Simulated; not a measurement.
Input file for the program: R-CCSD(T)/def2-SVPD on H2O (SMILES O) with ghost functions, monomers drawn apart or pushed together.

Input:
```yaml
crystal:
  periodic: [false, false, false]
  atoms:
    - {symbol: O, position_ang: [-0.07605536, 0.16998233, 2.79618290]}
    - {symbol: H, position_ang: [-0.11137481, 0.96121399, 3.33831780]}
    - {symbol: H, position_ang: [-0.06577684, -0.59462550, 3.37595764]}
basis:
  gaussian:
    orbitals: def2-SVPD
    ghost_atoms:
      - {symbol: C, position_ang: [-0.06174966, 2.08216548, -0.20756973]}
      - {symbol: Zn, position_ang: [-0.00395106, 0.05995802, 0.10670318]}
      - {symbol: C, position_ang: [0.09058461, -1.98210733, -0.02291947]}
      - {symbol: H, position_ang: [0.79905814, 2.57491311, 0.23806959]}
      - {symbol: H, position_ang: [-0.94628816, 2.52896537, 0.23991191]}
      - {symbol: H, position_ang: [-0.06990047, 2.35586169, -1.25860766]}
      - {symbol: H, position_ang: [-0.70567375, -2.45556856, 0.54698007]}
      - {symbol: H, position_ang: [1.03006607, -2.35965231, 0.37530943]}
      - {symbol: H, position_ang: [0.01090111, -2.35319772, -1.04096704]}
magnetization: {spin_polarized: false}
correlation: {method: ccsd_t, electrons: outside_noble_gas}
scf: {lower_state_search: off}
```

Predict the final total energy.

-76.2031 hartree (reference determinant -75.9745, T1 diagnostic 0.013).

How many basis functions does it have, and what does it roughly cost on one machine?

161 functions; very roughly 13 core-seconds.
